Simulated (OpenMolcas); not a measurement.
# [NH2]− (SMILES [NH2-]) at 3 levels

Wanted: a comparison of 3 runs (M06-2X/6-31G, r2SCAN/6-31G, ACPF/6-31G) of [NH2]−. 

The calculation is run with OpenMolcas 26.06.

## (1) The system as given

[NH2]−: 3 atoms, total charge -1, spin state singlet. As SMILES, `[NH2-]`. The N1–H3 distance was set to 1.284 Å, away from the relaxed value.

Bond lengths: N1–H2 1.027 Å. A long bond or contact: N1–H3 1.284 Å.

## (2) The energy at M06-2X/6-31G (run 1)

mol.xyz

```xyz
3

N      0.544708    -0.104184     0.292070
H      0.328008     0.900016     0.279370
H     -0.467700    -0.598200    -0.324700
```

calc.input

```
&GATEWAY
BasLib
$CurrDir
Coord
mol.xyz
Basis
6-31G
Group
NoSym
&SEWARD
GridInput
Grid=UltraFine
End of Grid
&SCF
Charge
-1
KSDFT
M062X
Thresholds
1e-10 1e-07 1e-07 1e-05
PrOrbitals
1 1
```

The basis set 6-31G is read from a file made from the Basis Set Exchange's data (not shown).

The run is started by

```bash
$ export MOLCAS_MEM=1860
$ pymolcas calc.input > calc.log
```

The log of the run:

```text
--- Start Module: gateway ---
[...]
--- Stop Module: gateway /rc=_RC_ALL_IS_WELL_ ---
--- Start Module: seward ---
[...]
      Basis functions           13
--- Stop Module: seward /rc=_RC_ALL_IS_WELL_ ---
--- Start Module: scf ---
[...]
       Convergence after  13 Iterations
[...]
::    Total KS-DFT energy                             -55.7709943018
[...]
      Total spin, S                                     0.0000000000
[...]
      Total electronic charge=   10.000000
      Total            charge=   -1.000000
[...]
      Dipole Moment (debye):
      Origin of the operator (angstrom)=    0.4674   -0.0721    0.2525
                   X= -6.0326E-01               Y=  1.1505E+00               Z= -2.1219E-01           Total=  1.3163E+00
      Center of Charge (angstrom)
[...]
--- Stop Module: scf /rc=_RC_ALL_IS_WELL_ ---
[...]
```

Wall time 3.6 s (1 thread of Arm Neoverse V2, shared host); peak memory 0.37 GiB.

## (3) The energy at r2SCAN/6-31G (run 2)

mol.xyz is that of step 2.

calc.inp

```
>>> EXPORT MOLCAS_PRINT=2

&gateway
 baslib=$CurrDir
 coord=mol.xyz
 basis=6-31G
 group=NoSym

&seward
 gridinput
 Grid=UltraFine
 End of Grid

&scf
 charge=-1
 ksdft=2
 1.0 MGGA_X_R2SCAN
 1.0 MGGA_C_R2SCAN
 thresholds=1e-10 1e-07 1e-07 1e-05
 prorbitals=1 1
```

The basis set 6-31G is read from a file made from the Basis Set Exchange's data (not shown).

The run is started by

```bash
$ export MOLCAS_MEM=1860
$ pymolcas calc.inp > calc.log
```

The log of the run:

```text
--- Start Module: gateway ---
[...]
--- Stop Module: gateway /rc=_RC_ALL_IS_WELL_ ---
--- Start Module: seward ---
[...]
      Basis functions           13
--- Stop Module: seward /rc=_RC_ALL_IS_WELL_ ---
--- Start Module: scf ---
[...]
       Convergence after  13 Iterations
[...]
::    Total KS-DFT energy                             -55.7665825991
[...]
      Total spin, S                                     0.0000000000
[...]
      Total electronic charge=   10.000000
      Total            charge=   -1.000000
[...]
      Dipole Moment (debye):
      Origin of the operator (angstrom)=    0.4674   -0.0721    0.2525
                   X= -5.6971E-01               Y=  1.1137E+00               Z= -1.9747E-01           Total=  1.2665E+00
      Center of Charge (angstrom)
[...]
--- Stop Module: scf /rc=_RC_ALL_IS_WELL_ ---
[...]
```

Run time: 3.9 s. Hardware: 1 thread of Arm Neoverse V2, shared host; peak memory 0.37 GiB.

## (4) A single-point energy at ACPF/6-31G (run 3)

mol.xyz is that of step 3.

calc.inp

```
* H2N ACPF

&GATEWAY
  BasLib
  $CurrDir
  Coord
  mol.xyz
  Basis
  6-31G
  Group
  NoSym

&SEWARD

&SCF
  Charge
  -1
  Thresholds
  1e-10 1e-07 1e-07 1e-05
  PrOrbitals
  1 1

&MOTRA
  Frozen
  1

&GUGA
  Electrons
  8
  Spin
  1
  Inactive
  4
  Active
  0
  CIAll
  1

&CPF
  ACPF
```

The basis set 6-31G is read from a file made from the Basis Set Exchange's data (not shown).

The run is started by

```bash
$ export MOLCAS_MEM=1860
$ pymolcas calc.inp > calc.log
```

The log of the run:

```text
--- Start Module: gateway ---
[...]
--- Stop Module: gateway /rc=_RC_ALL_IS_WELL_ ---
[...]
      Basis functions           13
[...]
       Convergence after  15 Iterations
[...]
::    Total SCF energy                                -55.4328413281
[...]
      Total spin, S                                     0.0000000000
[...]
      *** WARNING: Default frozen orbitals is overwritten by user input.
      *** Default values:   1
[...]
--- Start Module: guga ---
[...]
--- Stop Module: guga /rc=_RC_ALL_IS_WELL_ ---
--- Start Module: cpf ---
[...]
      Active orbitals                            0       0
[...]
      Spin quantum number                      0.0
[...]
     FINAL ACPF ENERGY         -55.56428525
     FINAL CORRELATION ENERGY   -0.13144392  REFERENCE ENERGY     -55.43284133
[...]
      Title:  ACPF natural orbitals
[...]
      Total electronic charge=   10.000000
      Total            charge=   -1.000000
[...]
      Dipole Moment (debye):
      Origin of the operator (angstrom)=    0.4674   -0.0721    0.2525
                   X= -6.3103E-01               Y=  1.1279E+00               Z= -2.3008E-01           Total=  1.3128E+00
      Quadrupole Moment (debye*angstrom):
[...]
--- Stop Module: cpf /rc=_RC_ALL_IS_WELL_ ---
[...]
```

Run time: 1.6 s. Hardware: 1 thread of Arm Neoverse V2, shared host; peak memory 0.37 GiB.

## (5) All runs side by side

```
run         level  integration grid  frozen core orbitals  energy (Eh)  HOMO energy (eV)  LUMO energy (eV)  HOMO–LUMO gap (eV)  wall time
  1  M06-2X/6-31G         UltraFine                     –   -55.770994              2.22             10.57                8.36      3.6 s
  2  r2SCAN/6-31G         UltraFine                     –   -55.766583              5.12              8.86                3.74      3.9 s
  3    ACPF/6-31G                 –                     1   -55.564285             -0.59             13.38               13.97      1.6 s
```

## (6) Results

| quantity | value |
| --- | --- |
| run 3: total energy | -55.56429 Eh |
| run 3: HOMO energy (Hartree–Fock orbitals) | -0.59 eV |
| run 3: LUMO energy (Hartree–Fock orbitals) | 13.38 eV |
| run 3: HOMO–LUMO gap (to an unbound level, set by the basis) | 13.97 eV |
| run 3: correlation energy (1 core orbital frozen) | -131.4 mEh |

**Reading.** Totals of different functionals can't be ranked against each other. In runs 1, 2 the HOMO lies above zero, so the outermost electron may be held by the basis alone. All runs together took 9.1 s, the longest 3.9 s.
